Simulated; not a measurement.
C2H4O2S can be A, `O=COCS`, or B, `O=S1(=O)CC1`.

Calculated with an electronic-structure code (gas phase, PBE0-D4/def2-TZVP geometries, no zero-point term in ΔE). CCSD(T)/CBS is the MP2 limit (def2-TZVPP, def2-QZVPP) plus CCSD(T) − MP2 in def2-TZVPP, frozen cores. This one scheme is used for every species. DFT in def2-TZVPP. Each species was taken in one conformer, which may not be the lowest.

Problem. Which isomer does CCSD(T)/CBS put lower? Give the gap. (An estimate is asked.)

Solution. Computed: A, by 39.5 kcal/mol.

Problem. Give E(B) − E(A) in kcal/mol with CCSD(T)/def2-SVP, BLYP-D4, ωB97M-V, B2PLYP, HF/def2-TZVPP, PBE-D4, r2SCAN-D4. (Estimate.)

Solution. The calculation gave: CCSD(T)/def2-SVP 88.0, BLYP-D4 44.3, ωB97M-V 43.0, B2PLYP 42.9, HF/def2-TZVPP 56.1, PBE-D4 36.1, r2SCAN-D4 34.9. None reverses the order clearly.

Problem. Does the order hold for the free energy at 298.15 K (harmonic terms from PBE0-D4)? (Best estimate.)

Solution. The calculation gave: Yes: G(B) − G(A) = +42.9 kcal/mol, for one conformer each. Modes under 60 cm⁻¹, often nearly free rotors, make the harmonic entropy too high.

Largest T1 diagnostic: 0.016.

The D4 term adds −1.2 kcal/mol with B3LYP and −0.5 kcal/mol with PBE0; it sums over pairs of atoms, weighted by their polarisabilities, and B3LYP, whose exchange is more repulsive, gets the larger term. From r2SCAN to r2SCAN0 (25 % exact exchange), in def2-TZVPP and without D4, E(B) − E(A) moves by +1.6 kcal/mol.

B3LYP here is the variant with VWN-RPA as its local correlation; programs differ in this.

Wall times of runs on species here (9 atoms): BLYP-D4/def2-TZVPP single point (2 runs), 1.9 to 2.9 s each on 2 threads; PBE0-D4/def2-TZVP vibrational analysis (2 runs), 52 s to 3 min each on 2 threads, plus one NVIDIA H100 GPU for one of the runs. They ran on AMD EPYC 7R13 or Arm Neoverse V1. The hosts and some GPUs were shared, so the times are rough. The program was a development build.
